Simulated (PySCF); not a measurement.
# H3S+ (sulfonium): levels of theory compared

Wanted: a comparison of 4 runs (MP2/SBKJC, NEVPT2(2,2)/SBKJC, CCSD(T)/SBKJC, UCCSD(T)/SBKJC) of H3S+ (sulfonium). Input form: a Python script.

The results are computed with PySCF 2.14.0.

2 further runs of the same task are left out: 2 set aside as unsound or not needed.

## (1) Starting point

H3S+: 4 atoms, total charge +1, spin state singlet. SMILES: `[SH3+]`. One bond was lengthened or shortened from a relaxed shape.

Bond lengths: S1–H2 1.356 Å, S1–H3 1.355 Å, S1–H4 1.626 Å. Angles: H2–S1–H3 93.7°, H2–S1–H4 93.7°, H3–S1–H4 93.7°.

## (2) The energy at MP2/SBKJC (core potential) (run 1)

Contents of start.xyz:

```xyz
4
H3S
S      0.493040    -0.292672    -0.452452
H      1.039440     0.089158     0.727848
H     -0.302730    -1.229692     0.118528
H     -0.655500     0.857920    -0.413440
```

Contents of calc.py:

```python
from pyscf import gto, mp

mol = gto.M(
    atom='start.xyz',
    charge=1,
    ecp={'S': 'sbkjc'},
    basis='sbkjc',
    max_memory=1860,
    verbose=3,
)

myscf = mol.RHF()
myscf.conv_tol = 1e-10
myscf.kernel()
if not myscf.converged:
    myscf = myscf.newton().run(myscf.mo_coeff, myscf.mo_occ)

pt = mp.MP2(myscf).run()
etot = pt.e_tot
print(f'total energy: {etot:.8f} hartree')
```

On the command line:

```sh
OMP_NUM_THREADS=1 python calc.py
```

The program printed:

```text
converged SCF energy = -11.277261023748
E(RMP2) = -11.3390757933265  E_corr = -0.0618147695785459
E(SCS-RMP2) = -11.3469740245595  E_corr = -0.0697130008115158
total energy: -11.33907579 hartree
```

It took 0.46 s on 1 thread of Intel Xeon 6975P-C (Granite Rapids), shared host; peak memory 0.12 GiB.

## (3) A single-point energy at NEVPT2(2,2)/SBKJC (core potential) (run 2)

start.xyz, as its differences from that of step 2:

```diff
@@ -1,3 +1,3 @@
 4
-H3S
+
 S      0.493040    -0.292672    -0.452452
```

Contents of calc.py:

```python
import numpy
from pyscf import gto, scf, mp, mcscf, mrpt

molecule = gto.M(
    atom='start.xyz',
    max_memory=1860,
    verbose=3,
    charge=1,
    spin=0,
    basis='sbkjc',
    ecp={'S': 'sbkjc'},
)

mf = molecule.RHF()
mf.conv_tol = 1e-10
mf.kernel()
if not mf.converged:
    mf = mf.newton().run(mf.mo_coeff, mf.mo_occ)

pt = mp.MP2(scf.addons.convert_to_uhf(mf)).run()
noons, natorbs = mcscf.addons.make_natural_orbitals(pt)
print('natural occupations', numpy.round(noons[:40], 4))
cas = mcscf.CASSCF(mf, 2, 2)
cas.fix_spin_(ss=0.0)
cas.natorb = True
cas.kernel(natorbs)
e_pt2 = mrpt.NEVPT(cas).kernel()
energy = cas.e_tot + e_pt2
print('E = %.10f Eh' % energy)
```

On the command line:

```sh
OMP_NUM_THREADS=1 python calc.py
```

The program printed:

```text
converged SCF energy = -11.277261023748
E(UMP2) = -11.3390757933265  E_corr = -0.0618147695785459
E(SCS-UMP2) = -11.3469740245595  E_corr = -0.0697130008115158
natural occupations [1.9944e+00 1.9854e+00 1.9818e+00 1.9738e+00 2.5200e-02 1.7000e-02
 1.2600e-02 4.0000e-03 2.2000e-03 1.9000e-03 7.0000e-04 4.0000e-04
 4.0000e-04 1.0000e-04]
CASSCF energy = -11.3025727212280
CASCI E = -11.3025727212280  E(CI) = -2.15871371919255  S^2 = 0.0000000
Sr    (-1)',   E = 0.00000000009314
Si    (+1)',   E = -0.00000000027415
Sijrs (0)  ,   E = -0.03394189465178
Sijr  (+1) ,   E = -0.00075557064374
Srsi  (-1) ,   E = -0.00312195079221
Srs   (-2) ,   E = -0.00071201276056
Sij   (+2) ,   E = -0.00045888746286
Sir   (0)' ,   E = -0.00559543920464
Nevpt2 Energy = -0.044585755696798
E = -11.3471584769 Eh
```

Wall time 0.54 s (1 thread of Intel Xeon 6975P-C (Granite Rapids), shared host); peak memory 0.12 GiB.

## (4) A single-point energy at CCSD(T)/SBKJC (core potential) (run 3)

Contents of job.py:

```python
from pyscf import gto, cc

mol = gto.Mole()
mol.atom = '''
S      0.931711    -0.553070    -0.855010
H      1.964257     0.168484     1.375433
H     -0.572077    -2.323781     0.223985
H     -1.238715     1.621234    -0.781288
'''
mol.ecp = {'S': 'sbkjc'}
mol.unit = 'bohr'
mol.verbose = 3
mol.charge = 1
mol.max_memory = 1860
mol.basis = 'sbkjc'
mol.build()

mf = mol.RHF()
mf.conv_tol = 1e-10
mf.kernel()
if not mf.converged:
    mf = mf.newton().run(mf.mo_coeff, mf.mo_occ)

mycc = cc.CCSD(mf)
mycc.kernel()
e_t = mycc.ccsd_t()
etot = mycc.e_tot + e_t
print('Final energy', etot)
```

On the command line:

```sh
OMP_NUM_THREADS=1 python job.py
```

The program printed:

```text
converged SCF energy = -11.2772610118415
E(CCSD) = -11.3613016350462  E_corr = -0.08404062320474166
CCSD(T) correction = -0.000553819774912429
Final energy -11.361855454821116
```

Run time: 0.52 s. Hardware: 1 thread of Intel Xeon 6975P-C (Granite Rapids), shared host; peak memory 0.12 GiB.

## (5) The energy at UCCSD(T)/SBKJC (core potential) (run 4)

Contents of calc.py:

```python
from pyscf import gto, scf, cc

mol = gto.M(
    atom=[
    ('S', (0.493040, -0.292672, -0.452452)),
    ('H', (1.039440, 0.089158, 0.727848)),
    ('H', (-0.302730, -1.229692, 0.118528)),
    ('H', (-0.655500, 0.857920, -0.413440)),
],
    basis='sbkjc',
    max_memory=1860,
    verbose=4,
    ecp={'S': 'sbkjc'},
    charge=1,
)

mf = scf.UHF(mol)
mf.conv_tol = 1e-10
mf.kernel()
if not mf.converged:
    mf = mf.newton().run(mf.mo_coeff, mf.mo_occ)
for _ in range(3):
    mo, _, stable, _ = mf.stability(return_status=True)
    if stable:
        break
    mf.kernel(mf.make_rdm1(mo, mf.mo_occ))

mycc = cc.CCSD(mf)
mycc.kernel()
e_t = mycc.ccsd_t()
etot = mycc.e_tot + e_t
print(f'total energy: {etot:.8f} hartree')
```

On the command line:

```sh
OMP_NUM_THREADS=1 python calc.py
```

The program printed:

```text
PySCF version 2.14.0

[INPUT] num. atoms = 4
[INPUT] num. electrons = 8
[INPUT] charge = 1
[INPUT] spin (= nelec alpha-beta = 2S) = 0
[INPUT] symmetry False subgroup None
[INPUT] Mole.unit = angstrom
[INPUT] Symbol           X                Y                Z      unit          X                Y                Z       unit  Magmom
[INPUT]  1 S      0.493040000000  -0.292672000000  -0.452452000000 AA    0.931710568456  -0.553069924329  -0.855010364512 Bohr   0.0
[INPUT]  2 H      1.039440000000   0.089158000000   0.727848000000 AA    1.964256922918   0.168484201814   1.375433380312 Bohr   0.0
[INPUT]  3 H     -0.302730000000  -1.229692000000   0.118528000000 AA   -0.572076789690  -2.323781097569   0.223985458092 Bohr   0.0
[INPUT]  4 H     -0.655500000000   0.857920000000  -0.413440000000 AA   -1.238715474652   1.621233836787  -0.781288368940 Bohr   0.0

nuclear repulsion = 7.38951261536729
number of shells = 10
number of NR pGTOs = 25
number of NR cGTOs = 14
basis = sbkjc
ecp = {'S': 'sbkjc'}

[... 69 lines left out ...]
converged SCF energy = -11.2772610237477  <S^2> = 3.1290526e-12  2S+1 = 1
[... 13 lines left out ...]
Init t2, MP2 energy = -0.0618147726816299
[... 12 lines left out ...]
UCCSD converged
[... 2 lines left out ...]
total energy: -11.36185535 hartree
```

It took 0.56 s on 1 thread of Intel Xeon 6975P-C (Granite Rapids), shared host; peak memory 0.12 GiB.

## (6) Overview of the runs

```csv
run,level,frozen core orbitals,active selection,energy (Eh),HOMO energy (eV),LUMO energy (eV),HOMO–LUMO gap (eV),wall time
1,MP2/SBKJC (core potential),0,–,-11.339076,-20.86,-4.54,16.32,0.46 s
2,"NEVPT2(2,2)/SBKJC (core potential)",–,mp2 natural orbitals,-11.347158,-20.86,-4.54,16.32,0.54 s
3,CCSD(T)/SBKJC (core potential),0,–,-11.361855,-20.86,-4.54,16.32,0.52 s
4,UCCSD(T)/SBKJC (core potential),0,–,-11.361855,-20.86,-4.54,16.32,0.56 s
```

## (7) Outcome

| quantity | value |
| --- | --- |
| run 4: total energy | -11.36186 Eh |
| run 4: HOMO energy (Hartree–Fock orbitals) | -20.86 eV |
| run 4: LUMO energy (Hartree–Fock orbitals) | -4.54 eV |
| run 4: HOMO–LUMO gap (Hartree–Fock orbitals) | 16.32 eV |
| run 4: correlation energy | -84.6 mEh |
| run 4: (T) correction | -0.55 mEh |
| run 4: T1 diagnostic | 0.011 |

All runs together took 2.1 s, the longest 0.56 s.
